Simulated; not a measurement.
# CH6Si: molecular dynamics

The plan is to follow the molecule's vibrations and see whether its bonds hold. The start is relaxed first. Runs: 100 steps of 1 fs at constant energy, with velocities drawn for 500 K; 40 steps of 4 fs under a Langevin thermostat at 1000 K; 40 steps of 3 fs under a Langevin thermostat at 300 K. SMILES of the start: C[SiH3].

All numbers below are computed with an electronic-structure code (RKS BHLYP-D4/STO-3G).

## Step 1: The structure to begin with

Bond lengths: Si1–H2 1.460 Å, Si1–H3 1.460 Å, Si1–H4 1.459 Å, Si1–C5 1.869 Å, C5–H6 1.110 Å, C5–H7 1.110 Å, C5–H8 1.110 Å. Angles: H2–Si1–H3 109.5°, H2–Si1–H4 109.5°, H2–Si1–C5 109.5°, H3–Si1–H4 109.5°, H3–Si1–C5 109.5°, H4–Si1–C5 109.5°, Si1–C5–H6 109.5°, Si1–C5–H7 109.5°, Si1–C5–H8 109.5°, H6–C5–H7 109.4°, H6–C5–H8 109.4°, H7–C5–H8 109.4°.

As a file:

```xyz
8

Si    0.0000    0.0000    0.0000
H     0.0000    0.0000    1.4600
H     1.3768    0.0000   -0.4862
H    -0.6877    1.1914   -0.4862
C    -0.8808   -1.5259   -0.6227
H    -1.3804   -2.0377    0.2261
H    -1.6409   -1.2332   -1.3768
H    -0.1449   -2.2146   -1.0879
```

## Step 2: Relaxing the start

Contents of input.yaml:

```yaml
crystal:
  periodic: [false, false, false]
  atoms:
    - { symbol: Si, position_ang: [0.0, 0.0, 0.0] }
    - { symbol: H, position_ang: [0.0, 0.0, 1.46] }
    - { symbol: H, position_ang: [1.3768, 0.0, -0.4862] }
    - { symbol: H, position_ang: [-0.6877, 1.1914, -0.4862] }
    - { symbol: C, position_ang: [-0.8808, -1.5259, -0.6227] }
    - { symbol: H, position_ang: [-1.3804, -2.0377, 0.2261] }
    - { symbol: H, position_ang: [-1.6409, -1.2332, -1.3768] }
    - { symbol: H, position_ang: [-0.1449, -2.2146, -1.0879] }
basis:
  gaussian: { orbitals: STO-3G }
hamiltonian:
  xc: { name: BHLYP }
  dispersion: d4
relax:
  f_tol: 0.02
  max_steps: 40
```

Command:

```sh
> dft run input.yaml --threads 1 --pin off --max-ram 2048MiB --backend cpu --events-out ev --progress --plain --runs-dir out
```

Standard output (excerpt; [...] marks lines left out):

```text
Warning: RAYON_NUM_THREADS=1 ignored (pool sized by the plan → 1); use --threads N
[...]
Functional definition: BHLYP
[...]
265 factors; integrals over basis functions are off by at most 7.7e-6 eV
[...]
mean field -8907.77828043 eV, -327.3548138968 hartree, gradient 1.1e-5 eV, S^2 0.000000; 0 other end points of the search recorded, 0 dependent functions left out
[...]
reference -8907.77838719 eV, -327.3548178201 hartree; 13, 13 occupied and 7, 7 virtual orbitals, 265 factors
relax step   1: F+E_penalty+E_count = -8907.89672859 eV  Δ(F+E_penalty+E_count) = +0.000e0 eV  max|allowed force component| = 9.217e-1 eV/Å  Δτ_max = 0.0000 Å  (17 SCF iters, accepted)
[...]
relax step   3: F+E_penalty+E_count = -8907.98522712 eV  Δ(F+E_penalty+E_count) = -7.246e-3 eV  max|allowed force component| = 4.590e-2 eV/Å  Δτ_max = 0.0215 Å  (17 SCF iters, accepted)
[...]
relax step   5: F+E_penalty+E_count = -8908.01037349 eV  Δ(F+E_penalty+E_count) = -4.134e-3 eV  max|allowed force component| = 5.046e-2 eV/Å  Δτ_max = 0.0290 Å  (17 SCF iters, accepted)
[...]
relax step   7: F+E_penalty+E_count = -8908.03295391 eV  Δ(F+E_penalty+E_count) = -2.122e-2 eV  max|allowed force component| = 9.009e-2 eV/Å  Δτ_max = 0.0722 Å  (17 SCF iters, accepted)
[...]
relax step   8: F+E_penalty+E_count = -8908.03333828 eV  Δ(F+E_penalty+E_count) = -3.844e-4 eV  max|allowed force component| = 7.974e-2 eV/Å  Δτ_max = 0.0167 Å  (18 SCF iters, accepted)
[...]
relax step   9: F+E_penalty+E_count = -8908.03369495 eV  Δ(F+E_penalty+E_count) = -3.567e-4 eV  max|allowed force component| = 1.417e-3 eV/Å  Δτ_max = 0.0155 Å  (18 SCF iters, accepted)
265 factors; integrals over basis functions are off by at most 1.4e-5 eV
mean field -8907.91527235 eV, -327.3598482570 hartree, gradient 8.5e-5 eV, S^2 0.000000; 1 other end points of the search recorded, 0 dependent functions left out
[...]
reference -8907.91537829 eV, -327.3598521503 hartree; 13, 13 occupied and 7, 7 virtual orbitals, 265 factors
Total energy: -8908.03380089 eV, -327.3642041007 hartree
Atom 0 at     0.001653     0.002413     0.001271 Å, force     0.000158     0.000210     0.000230 eV/Å
Atom 1 at     0.377073    -0.169398     1.371935 Å, force     0.001002    -0.000391    -0.000411 eV/Å
Atom 2 at     1.181766     0.241662    -0.772850 Å, force    -0.000654     0.000703    -0.000711 eV/Å
Atom 3 at    -0.855859     1.144016    -0.101649 Å, force    -0.000319    -0.000229     0.001046 eV/Å
Atom 4 at    -0.876136    -1.518042    -0.619456 Å, force    -0.000387    -0.000751    -0.000207 eV/Å
Atom 5 at    -1.766739    -1.727449    -0.030804 Å, force    -0.000488     0.000963    -0.001125 eV/Å
Atom 6 at    -1.186527    -1.399196    -1.655344 Å, force     0.001417    -0.000579    -0.000228 eV/Å
Atom 7 at    -0.233132    -2.394005    -0.566803 Å, force    -0.000730     0.000075     0.001407 eV/Å
Dipole moment:    -0.011483    -0.019884    -0.008125 e Å
```

Wall time 5.9 s (1 thread of Arm Neoverse V2, shared host); peak memory 0.092 GiB.

The steps of the relaxation:

| step | energy from step 1 (eV) | largest force component (eV/Å) |
| --- | --- | --- |
| 1 | 0.0000 | 0.9217 |
| 2 | -0.0813 | 0.1624 |
| 3 | -0.0885 | 0.0459 |
| 4 | -0.1095 | 0.0948 |
| 5 | -0.1136 | 0.0505 |
| 6 | -0.1150 | 0.5580 |
| 7 | -0.1362 | 0.0901 |
| 8 | -0.1366 | 0.0797 |
| 9 | -0.1370 | 0.0014 |

Step 1 is the start.

After: Bond lengths: Si1–H2 1.431 Å, Si1–H3 1.431 Å, Si1–H4 1.431 Å, Si1–C5 1.862 Å, C5–H6 1.088 Å, C5–H7 1.088 Å, C5–H8 1.088 Å. Angles: H2–Si1–H3 108.8°, H2–Si1–H4 108.8°, H2–Si1–C5 110.2°, H3–Si1–H4 108.8°, H3–Si1–C5 110.2°, H4–Si1–C5 110.2°, Si1–C5–H6 111.3°, Si1–C5–H7 111.3°, Si1–C5–H8 111.3°, H6–C5–H7 107.6°, H6–C5–H8 107.6°, H7–C5–H8 107.6°.

## Step 3: Run 1

100 steps of 1 fs at constant energy, with velocities drawn for 500 K, from the relaxed start.

Contents of input.yaml:

```yaml
crystal:
  periodic: [false, false, false]
  atoms:
    - { symbol: Si, position_ang: [0.001653, 0.002413, 0.001271] }
    - { symbol: H, position_ang: [0.377073, -0.169398, 1.371935] }
    - { symbol: H, position_ang: [1.181766, 0.241662, -0.77285] }
    - { symbol: H, position_ang: [-0.855859, 1.144016, -0.101649] }
    - { symbol: C, position_ang: [-0.876136, -1.518042, -0.619456] }
    - { symbol: H, position_ang: [-1.766739, -1.727449, -0.030804] }
    - { symbol: H, position_ang: [-1.186527, -1.399196, -1.655344] }
    - { symbol: H, position_ang: [-0.233132, -2.394005, -0.566803] }
basis:
  gaussian: { orbitals: STO-3G }
hamiltonian:
  xc: { name: BHLYP }
  dispersion: d4
md:
  timestep: 1.0
  n_steps: 100
  ensemble: nve
  temperature: 500.0
  initial_velocities: maxwell_boltzmann
  seed: 564963
```

Command:

```sh
> dft run input.yaml --threads 1 --pin off --max-ram 2048MiB --backend cpu --events-out ev --progress --plain --runs-dir out
```

Standard output (excerpt; [...] marks lines left out):

```text
Warning: RAYON_NUM_THREADS=1 ignored (pool sized by the plan → 1); use --threads N
[...]
[... 1 set-up line as earlier in the session ...]
[...]
271 factors; integrals over basis functions are off by at most 7.2e-6 eV
[...]
mean field -8907.91529670 eV, -327.3598491520 hartree, gradient 1.0e-5 eV, S^2 0.000000; 0 other end points of the search recorded, 0 dependent functions left out
[...]
reference -8907.91540199 eV, -327.3598530211 hartree; 13, 13 occupied and 7, 7 virtual orbitals, 271 factors
md step     0: t =     0.00 fs  T =   500.0 K  F+E_penalty+E_count = -8908.03371931 eV  E_kin = 0.387780 eV  conserved = -8907.64593931 eV  (17 SCF iters)
[...]
md step    12: t =    12.00 fs  T =   346.1 K  F+E_penalty+E_count = -8907.90759532 eV  E_kin = 0.268405 eV  conserved = -8907.63918997 eV  (18 SCF iters, 3 dispersion substeps)
[...]
md step    24: t =    24.00 fs  T =   241.6 K  F+E_penalty+E_count = -8907.82567703 eV  E_kin = 0.187341 eV  conserved = -8907.63833567 eV  (19 SCF iters, 3 dispersion substeps)
[...]
md step    36: t =    36.00 fs  T =   239.5 K  F+E_penalty+E_count = -8907.82861246 eV  E_kin = 0.185736 eV  conserved = -8907.64287694 eV  (18 SCF iters, 3 dispersion substeps)
[...]
md step    48: t =    48.00 fs  T =   236.1 K  F+E_penalty+E_count = -8907.81918120 eV  E_kin = 0.183136 eV  conserved = -8907.63604481 eV  (18 SCF iters, 3 dispersion substeps)
md step    49: t =    49.00 fs  T =   234.7 K  F+E_penalty+E_count = -8907.82233530 eV  E_kin = 0.182002 eV  conserved = -8907.64033352 eV  (18 SCF iters, 3 dispersion substeps)
```

## Step 4: The output, continued: dynamics from the start

Output, continued (excerpt; [...] marks lines left out):

```text
md step    50: t =    50.00 fs  T =   185.9 K  F+E_penalty+E_count = -8907.78388128 eV  E_kin = 0.144152 eV  conserved = -8907.63972909 eV  (18 SCF iters, 3 dispersion substeps)
[...]
md step    62: t =    62.00 fs  T =   176.6 K  F+E_penalty+E_count = -8907.77183090 eV  E_kin = 0.136956 eV  conserved = -8907.63487474 eV  (19 SCF iters, 3 dispersion substeps)
[...]
md step    74: t =    74.00 fs  T =   197.2 K  F+E_penalty+E_count = -8907.78718203 eV  E_kin = 0.152969 eV  conserved = -8907.63421347 eV  (18 SCF iters, 3 dispersion substeps)
[...]
md step    86: t =    86.00 fs  T =   258.7 K  F+E_penalty+E_count = -8907.84147317 eV  E_kin = 0.200635 eV  conserved = -8907.64083855 eV  (17 SCF iters, 3 dispersion substeps)
[...]
Total energy: -8907.84589569 eV, -327.3572987118 hartree
Atom 0 at    -0.003323    -0.000132     0.003093 Å, force     1.451649     1.427380    -0.239918 eV/Å
Atom 1 at    -0.187317     0.214289     1.436846 Å, force    -0.115543    -0.366568    -0.758085 eV/Å
Atom 2 at     1.465842    -0.097059    -0.211813 Å, force    -1.380497     0.045694     0.128892 eV/Å
Atom 3 at    -0.479283     1.225717    -0.664438 Å, force     0.325282    -0.974573     0.387005 eV/Å
Atom 4 at    -0.868411    -1.521794    -0.632319 Å, force    -0.996176     0.129811     0.504979 eV/Å
Atom 5 at    -1.026929    -2.152318     0.247534 Å, force    -0.178228    -0.246567    -0.495026 eV/Å
Atom 6 at    -1.848510    -1.280293    -1.068617 Å, force     0.320417    -0.033712     0.460871 eV/Å
Atom 7 at    -0.360630    -2.099100    -1.392523 Å, force     0.573095     0.018535     0.011283 eV/Å
Dipole moment:    -0.046564    -0.057736    -0.008615 e Å
```

It took 53 s on 1 thread of Arm Neoverse V2, shared host; peak memory 0.072 GiB.

## Step 5: Frames and traces

One step in 4; energies are changes from step 0:

```
time (fs)  T (K)  potential energy change (meV/atom)  total energy change (meV/atom)
      0.0    500                                 0.0                            0.00
      4.0    272                                23.0                            0.83
      8.0    194                                30.9                            1.21
     12.0    346                                15.8                            0.84
     16.0    231                                27.8                            1.74
     20.0    176                                33.1                            1.62
     24.0    242                                26.0                            0.95
     28.0    293                                21.0                            0.91
     32.0    306                                19.4                            0.57
     36.0    239                                25.6                            0.38
     40.0    195                                30.5                            0.99
     44.0    290                                21.5                            1.15
     48.0    236                                26.8                            1.24
     52.0     81                                42.5                            1.84
     56.0    217                                28.8                            1.38
     60.0    294                                20.8                            0.81
     64.0    183                                31.6                            0.95
     68.0    237                                26.1                            0.64
     72.0    324                                17.4                            0.37
     76.0    212                                29.0                            1.09
     80.0    156                                34.9                            1.47
     84.0    245                                26.0                            1.23
     88.0    154                                35.3                            1.75
     92.0    184                                32.0                            1.38
     96.0    317                                18.3                            0.56
    100.0    266                                23.5                            0.78
```

time (fs), T (K) and a bar:
```
      0.0        500 ##############################
      4.0        272 ##############
      9.0        212 #########
     13.0        392 ######################
     17.0        308 ################
     22.0        173 #######
     26.0        238 ###########
     30.0        341 ###################
     35.0        177 #######
     39.0        105 ##
     43.0        294 ###############
     48.0        236 ###########
     52.0         81 
     57.0        199 ########
     61.0        214 ##########
     65.0        174 #######
     70.0        183 #######
     74.0        197 ########
     78.0        251 ############
     83.0        238 ###########
     87.0        196 ########
     91.0        272 ##############
     96.0        317 #################
    100.0        266 #############
```

[end of part 1 of 2]
